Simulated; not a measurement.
We consider 1T (CdI2-type) ZrSe₂, described by r²SCAN (plane waves, PAW).

Numerical settings: plane-wave cutoff 600 eV, 12×12×6 k mesh (along the axes of the cell as run), finite displacements, scalar-relativistic PAW data made under PBE.

The cell has the measured lattice parameters. Conventional cell: a = 3.7700 Å, b = 3.7700 Å, c = 6.1280 Å, α = 90.00°, β = 90.00°, γ = 120.00°.

ZrSe2 is taken in the trigonal space group P-3m1 (No. 164), the CdI2 type structure, Pearson symbol hP3. Lattice parameters: a = b = 3.7700 Å, c = 6.1280 Å, α = β = 90.00°, γ = 120.00°. Zr on 1a has 6 Se at 2.684 Å (octahedral). Se on 2d is coordinated by 3 Zr at 2.684 Å (trigonal pyramidal). (Neighbours: up to the widest gap in distance over summed covalent radii, below 1.35, at either atom; cation-cation and far metal-metal contacts left out.)

Harmonic phonon frequencies (cm⁻¹; i marks an imaginary mode; at Γ without the LO shift):

```
q point                        frequencies
-------  ---------------------------------
Γ            0 0 0 118 118 150 150 199 255
M        69 97 119 138 146 171 177 194 263
A         27 27 52 122 122 148 148 192 269
```

No imaginary mode appears at these points.

Note: the cell isn't this level's own, so it is under some stress, which shifts stiffness and frequencies.

The program is a code for electronic structure.
